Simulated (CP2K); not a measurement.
# SiH2O2 (SMILES O[Si]O): GFN1-xTB

Aim: the energy change on altering one bond length of SiH2O2 at GFN1-xTB, from 2 runs. 

Program for the calculation: CP2K 2026.2.

1 further run of the same task is left out (set aside as unsound or not needed).

### Step 1. Starting point

SiH2O2: 5 atoms, total charge 0, spin state singlet. SMILES: `O[Si]O`. Geometry: relaxed at PBE0-D4/def2-TZVP. This is one conformer, not always the lowest.

Bond lengths: O1–Si2 1.642 Å, Si2–O3 1.663 Å, O1–H4 0.964 Å, O3–H5 0.960 Å. Angles: O1–Si2–O3 99.4°, Si2–O1–H4 117.5°, Si2–O3–H5 116.1°.

### Step 2. The energy at GFN1-xTB

File molecule.inp:

```
&GLOBAL
  PROJECT molecule
  RUN_TYPE ENERGY
  PRINT_LEVEL MEDIUM
&END GLOBAL

&FORCE_EVAL
  METHOD Quickstep
  &DFT
    &QS
      METHOD XTB
      EPS_DEFAULT 1.0E-10
      &XTB
        GFN_TYPE 1
        CHECK_ATOMIC_CHARGES F
      &END XTB
    &END QS
    &POISSON
      PERIODIC NONE
      POISSON_SOLVER ANALYTIC
    &END POISSON
    &SCF
      SCF_GUESS ATOMIC
      EPS_SCF 1.0E-06
      MAX_SCF 50
      &OT
        MINIMIZER CG
        PRECONDITIONER FULL_ALL
      &END OT
      &OUTER_SCF
        EPS_SCF 1.0E-06
        MAX_SCF 5
      &END OUTER_SCF
    &END SCF
    &PRINT
      &MOMENTS
        PERIODIC F
        REFERENCE COM
        MAX_MOMENT 1
      &END MOMENTS
      &MO_CUBES
        NLUMO 1
        NHOMO -1
        WRITE_CUBE F
      &END MO_CUBES
      &HIRSHFELD OFF
      &END HIRSHFELD
    &END PRINT
  &END DFT
  &SUBSYS
    &CELL
      ABC 15.3 13.4 13.4
      PERIODIC NONE
    &END CELL
    &COORD
      UNIT bohr
      O     -2.7272527    -0.1995551    -0.5196747
      Si    -0.4006219    -1.4953403     1.0727975
      O      1.9577563     0.3543236     0.1296352
      H     -2.3279536     1.2262433    -1.5800000
      H      3.5925583    -0.0247554     0.8190073
    &END COORD
    &TOPOLOGY
      &CENTER_COORDINATES
      &END CENTER_COORDINATES
    &END TOPOLOGY
  &END SUBSYS
&END FORCE_EVAL
```

Started as:

```
$ OMP_NUM_THREADS=1 cp2k.psmp molecule.inp > molecule.out
```

Output:

```text
CP2K| version string:                                       CP2K version 2026.2
 CP2K| Input file name                                              molecule.inp

 GLOBAL| Basis set file name                                           BASIS_SET
 GLOBAL| Potential file name                                           POTENTIAL
 GLOBAL| Coordinate file name                                      __STD_INPUT__
 GLOBAL| Method name                                                        CP2K
 GLOBAL| Project name                                                   molecule
 GLOBAL| Run type                                                         ENERGY
 GLOBAL| FFT library                                                       FFTW3
 GLOBAL| Diagonalization library                                       ScaLAPACK
 GLOBAL| Global print level                                               MEDIUM
 GLOBAL| Total number of message passing processes                             1
 GLOBAL| Number of threads for this process                                    1
 GLOBAL| CPU model name                                                  UNKNOWN

 CELL| Volume [angstrom^3]:                                          2747.268000
 CELL| Vector a [angstrom]:      15.300     0.000     0.000   |a| =    15.300000
 CELL| Vector b [angstrom]:       0.000    13.400     0.000   |b| =    13.400000
 CELL| Vector c [angstrom]:       0.000     0.000    13.400   |c| =    13.400000
 CELL| Angle (b,c), alpha [degree]:                                    90.000000
 CELL| Angle (a,c), beta  [degree]:                                    90.000000
 CELL| Angle (a,b), gamma [degree]:                                    90.000000
 CELL| Numerically orthorhombic:                                             YES
 CELL| Periodicity                                                          NONE

 GENERATE|  Preliminary Number of Bonds generated:                             0
 GENERATE|  Achieved consistency in connectivity generation.

 xTB| Parameter file                                             xTB1_parameters
 xTB| Basis expansion STO-NG                                                   6
 xTB| Basis expansion STO-NG for Hydrogen                                      4
 xTB| Repulsive pair potential accuracy                               0.1000E-09
 xTB| Repulsive enhancement factor                                      0.000000
 xTB| Halogen interaction potential                                            T
 xTB| Halogen interaction potential cutoff radius                         20.000
 xTB| Nonbonded interactions                                                   F
 xTB| vdW potential type:                                              DFTD3(BJ)
 xTB| D3 Dispersion: Parameter                                         dftd3.dat
 xTB| Huckel constants ks kp kd                        1.850     2.250     2.000
 xTB| Huckel constants ksp k2sh                                  2.080     2.850
 xTB| Mataga-Nishimoto exponent                                            2.000
 xTB| Repulsion potential exponent                                         1.500
 xTB| Coordination number scaling kcn(s) kcn(p) kc     0.006    -0.003    -0.005
 xTB| Electronegativity scaling                                           -0.007
 xTB| Halogen potential scaling kxr kx2                          1.300     0.440
 xTB| SCC mixer:                                                       AUTO
 xTB| tblite accuracy:                                                 1.000E+00
 xTB| tblite SCC mixer damping:                                            0.400
 xTB| tblite SCC mixer iterations:                                           250
 xTB| tblite SCC mixer memory:                                               250
 xTB| tblite SCC mixer solver:                                         GVD
 xTB| tblite SCC mixer omega0:                                         1.000E-02
 xTB| tblite SCC mixer min weight:                                     1.000E+00
 xTB| tblite SCC mixer max weight:                                     1.000E+05
 xTB| tblite SCC mixer weight factor:                                  1.000E-02

 vdW POTENTIAL|                                                   Pair Potential
 vdW POTENTIAL|          DFT-D3 (Version 3.1)
 vdW POTENTIAL|          Potential Form: S. Grimme et al, JCP 132: 154104 (2010)
 vdW POTENTIAL|          BJ Damping: S. Grimme et al, JCC 32: 1456 (2011)
 vdW POTENTIAL|          Cutoff Radius [Bohr]:                             15.00
 vdW POTENTIAL|          s6 Scaling Factor:                               1.0000
 vdW POTENTIAL|          a1 Damping Factor:                               0.6300
 vdW POTENTIAL|          s8 Scaling Factor:                               2.4000
 vdW POTENTIAL|          a2 Damping Factor:                               5.0000
 vdW POTENTIAL|          Cutoff for CN calculation:                   0.1000E-05

 ATOMIC KIND INFORMATION

  1. Atomic kind: O                                     Number of atoms:       2

     Orbital Basis Set                                             Oxygen_STO-6G

       Number of orbital shell sets:                                           2
       Number of orbital shells:                                               2
       Number of primitive Cartesian functions:                               12
       Number of Cartesian basis functions:                                    4
       Number of spherical basis functions:                                    4
       Norm type:                                                              2

     AE Potential information for                                         Oxygen
       Gaussian exponent of the core charge distribution:               3.753049
       Electronic configuration (s p d ...):                       2   4   0   0

  2. Atomic kind: Si                                    Number of atoms:       1

     Orbital Basis Set                                            Silicon_STO-6G

       Number of orbital shell sets:                                           3
       Number of orbital shells:                                               3
       Number of primitive Cartesian functions:                               18
       Number of Cartesian basis functions:                                   10
       Number of spherical basis functions:                                    9
       Norm type:                                                              2

     AE Potential information for                                        Silicon
       Gaussian exponent of the core charge distribution:               1.623245
       Electronic configuration (s p d ...):                       2   2   0   0

  3. Atomic kind: H                                     Number of atoms:       2

     Orbital Basis Set                                           Hydrogen_STO-4G

       Number of orbital shell sets:                                           2
       Number of orbital shells:                                               2
       Number of primitive Cartesian functions:                               16
       Number of Cartesian basis functions:                                    2
       Number of spherical basis functions:                                    2
       Norm type:                                                              2

     AE Potential information for                                       Hydrogen
       Gaussian exponent of the core charge distribution:              12.500000
       Electronic configuration (s p d ...):                       1   0   0   0

 MOLECULE KIND INFORMATION

 All atoms are their own molecule, skipping detailed information

 TOTAL NUMBERS AND MAXIMUM NUMBERS

  Total number of            - Atomic kinds:                                   3
                             - Atoms:                                          5
                             - Shell sets:                                    11
                             - Shells:                                        11
                             - Primitive Cartesian functions:                 74
                             - Cartesian basis functions:                     22
                             - Spherical basis functions:                     21

  Maximum angular momentum of the orbital basis functions:                     2

 MODULE QUICKSTEP: ATOMIC COORDINATES IN ANGSTROM

   Atom Kind Element         X             Y             Z       Z(eff)     Mass
      1    1 O     8      5.977850      6.665600      6.559200   6.0000  15.9994
      2    2 Si   14      7.209050      5.979900      7.401900   4.0000  28.0855
      3    1 O     8      8.457050      6.958700      6.902800   6.0000  15.9994
      4    3 H     1      6.189150      7.420100      5.998100   1.0000   1.0079
      5    3 H     1      9.322150      6.758100      7.267600   1.0000   1.0079

 SCF PARAMETERS         Density guess:                                    ATOMIC
                        --------------------------------------------------------
                        max_scf:                                              50
                        max_scf_history:                                       0
                        max_diis:                                              4
                        --------------------------------------------------------
                        eps_scf:                                        1.00E-06
                        eps_scf_history:                                0.00E+00
                        eps_diis:                                       0.00E+00
                        eps_eigval:                                     1.00E-05
                        --------------------------------------------------------
                        level_shift [a.u.]:                             0.000000
                        --------------------------------------------------------
                        Outer loop SCF in use
                        No variables optimised in outer loop
                        eps_scf                                         1.00E-06
                        max_scf                                                5
                        No outer loop optimization
                        step_size                                       5.00E-01

 PW_GRID| Information for grid number                                          1
 PW_GRID| Cutoff [a.u.]                                                      1.0
 PW_GRID| spherical cutoff:                                                   NO
 PW_GRID|   Bounds   1             -7       7                Points:          15
 PW_GRID|   Bounds   2             -6       5                Points:          12
 PW_GRID|   Bounds   3             -6       5                Points:          12
 PW_GRID| Volume element (a.u.^3)   8.583         Volume (a.u.^3)     18539.4837
 PW_GRID| Grid span                                                    FULLSPACE

 POISSON| Solver                                                        ANALYTIC
 POISSON| Periodicity                                                       NONE

 Extrapolation method: initial_guess

 Number of electrons:                                                         18
 Number of occupied orbitals:                                                  9
 Number of molecular orbitals:                                                 9

 Number of orbital functions:                                                 21
 Number of independent orbital functions:                                     21

 SCF WAVEFUNCTION OPTIMIZATION

  ----------------------------------- OT ---------------------------------------
  Minimizer      : CG                  : conjugate gradient
  Preconditioner : FULL_ALL            : diagonalization, state selective
  Precond_solver : DEFAULT
  Line search    : 2PNT                : 2 energies, one gradient
  stepsize       :    0.15000000                  energy_gap     :    0.08000000
  eps_taylor     :   0.10000E-15                  max_taylor     :             4
  ----------------------------------- OT ---------------------------------------

  Step     Update method      Time    Convergence         Total energy    Change
  ------------------------------------------------------------------------------
     1 OT CG       0.15E+00    0.0     0.17540264       -12.2523890123 -1.23E+01
     - OT LS       0.57E-01    0.0                      -11.9830952835
     2 OT CG       0.57E-01    0.0     0.06229047       -12.3930202705 -1.41E-01
     - OT LS       0.90E-01    0.0                      -12.4097512248
     3 OT CG       0.90E-01    0.0     0.04696556       -12.4121450570 -1.91E-02
     - OT LS       0.48E-01    0.0                      -12.4145581479
     4 OT CG       0.48E-01    0.0     0.00904213       -12.4222110836 -1.01E-02
     - OT LS       0.84E-01    0.0                      -12.4227406162
     5 OT CG       0.84E-01    0.0     0.00290149       -12.4228588065 -6.48E-04
     - OT LS       0.13E+00    0.0                      -12.4229480436
     6 OT CG       0.13E+00    0.0     0.00121075       -12.4229595029 -1.01E-04
     - OT LS       0.86E-01    0.0                      -12.4229689126
     7 OT CG       0.86E-01    0.0     0.00062675       -12.4229714657 -1.20E-05
     - OT LS       0.11E+00    0.0                      -12.4229753510
     8 OT CG       0.11E+00    0.0     0.00032123       -12.4229755323 -4.07E-06
     - OT LS       0.15E+00    0.0                      -12.4229768967
     9 OT CG       0.15E+00    0.0     0.00013786       -12.4229770104 -1.48E-06
     - OT LS       0.76E-01    0.0                      -12.4229770084
    10 OT CG       0.76E-01    0.0     0.00008130       -12.4229771461 -1.36E-07
     - OT LS       0.10E+00    0.0                      -12.4229772054
    11 OT CG       0.10E+00    0.0     0.00003556       -12.4229772097 -6.36E-08
     - OT LS       0.11E+00    0.0                      -12.4229772228
    12 OT CG       0.11E+00    0.0     0.00001116       -12.4229772229 -1.32E-08
     - OT LS       0.13E+00    0.0                      -12.4229772244
    13 OT CG       0.13E+00    0.0     0.00000428       -12.4229772244 -1.49E-09
     - OT LS       0.85E-01    0.0                      -12.4229772245
    14 OT CG       0.85E-01    0.0     0.00000251       -12.4229772245 -1.47E-10
     - OT LS       0.12E+00    0.0                      -12.4229772246
    15 OT CG       0.12E+00    0.0     0.00000087       -12.4229772246 -7.34E-11

  *** SCF run converged in    15 steps ***

  Core Hamiltonian energy:                                    -12.57223245557670
  Repulsive potential energy:                                   0.06451615375243
  Electronic energy:                                            0.08218742625215
  DFTB3 3rd order energy:                                       0.00350686666024
  Dispersion energy:                                           -0.00095521569046
  Correction for halogen bonding:                               0.00000000000000

  Total energy:                                               -12.42297722460233

  outer SCF iter =    1 RMS gradient =   0.87E-06 energy =        -12.4229772246
  outer SCF loop converged in   1 iterations or   29 steps

 MULLIKEN POPULATION ANALYSIS

  # Atom   Element   Kind        Atomic population                    Net charge
       1     O          1                 6.529638                     -0.529638
       3     O          1                 6.538145                     -0.538145
       2     Si         2                 3.589637                      0.410363
       4     H          3                 0.656873                      0.343127
       5     H          3                 0.685707                      0.314293
 # Total charge                          18.000000                      0.000000

 TB_DIPOLE| Dipole type                                             non-periodic
 TB_DIPOLE| Ref. Point [Bohr]      13.66484009      12.17880476      13.28711021
 TB_DIPOLE| Moment [a.u.]           0.55683435      -0.28564145       0.36098184
 TB_DIPOLE| Moment [Debye]          1.41533160      -0.72602808       0.91752423
 TB_DIPOLE| Derivative [a.u.]       0.00000000       0.00000000       0.00000000

 -------------------------------------------------------------------------------
 ----                             MULTIGRID INFO                            ----
 -------------------------------------------------------------------------------
 total grid count     :          2162              cutoff [a.u.]            1.00

 PW_GRID| Information for grid number                                          2
 PW_GRID| Cutoff [a.u.]                                                      1.0
 PW_GRID| spherical cutoff:                                                   NO
 PW_GRID|   Bounds   1             -7       7                Points:          15
 PW_GRID|   Bounds   2             -6       5                Points:          12
 PW_GRID|   Bounds   3             -6       5                Points:          12
 PW_GRID| Volume element (a.u.^3)   8.583         Volume (a.u.^3)     18539.4837
 PW_GRID| Grid span                                                    FULLSPACE

 POISSON| Solver                                                        ANALYTIC
 POISSON| Periodicity                                                       NONE

  Eigenvalues of the occupied subspace spin            1
 ---------------------------------------------
      -0.72850539     -0.72139631     -0.58585866     -0.57451365
      -0.51541733     -0.50536667     -0.48898315     -0.48794385
      -0.36432481
 Fermi Energy [eV] :   -9.913782

 ENERGY| Total FORCE_EVAL ( QS ) energy [hartree]            -12.422977224602334

 MEMORY| Estimated peak process memory [MiB]                                 153

 -------------------------------------------------------------------------------
 ----                             MULTIGRID INFO                            ----
 -------------------------------------------------------------------------------
 total grid count     :          4818              cutoff [a.u.]            1.00

 -------------------------------------------------------------------------------
 -                                                                             -
 -                                T I M I N G                                  -
 -                                                                             -
 -------------------------------------------------------------------------------
 SUBROUTINE                       CALLS  ASD         SELF TIME        TOTAL TIME
                                MAXIMUM       AVERAGE  MAXIMUM  AVERAGE  MAXIMUM
 CP2K                                 1  1.0    0.006    0.006    0.274    0.274
 qs_energies                          1  2.0    0.000    0.000    0.194    0.194
 scf_env_do_scf                       1  3.0    0.000    0.000    0.188    0.188
 scf_env_do_scf_inner_loop           29  4.0    0.002    0.002    0.182    0.182
 qs_scf_new_mos                      29  5.0    0.000    0.000    0.170    0.170
 qs_scf_loop_do_ot                   29  6.0    0.000    0.000    0.170    0.170
 ot_scf_mini                         29  7.0    0.000    0.000    0.161    0.161
 dbcsr_multiply_generic             548 10.0    0.009    0.009    0.148    0.148
 ot_mini                             29  8.0    0.000    0.000    0.088    0.088
 qs_ot_get_derivative                15  9.0    0.000    0.000    0.077    0.077
 qs_init_subsys                       1  2.0    0.002    0.002    0.074    0.074
 qs_dispersion_pairpot_init           1  3.0    0.068    0.068    0.068    0.068
 make_m2s                          1096 11.0    0.004    0.004    0.060    0.060
 qs_ot_get_derivative_taylor         13 10.0    0.000    0.000    0.058    0.058
 qs_ot_get_p                         30  7.9    0.000    0.000    0.050    0.050
 -------------------------------------------------------------------------------

 -------------------------------------------------------------------------------
```

Run time: 0.52 s. Hardware: 1 thread of Arm Neoverse V1, shared host.

(Continued in part 2 of 2.)
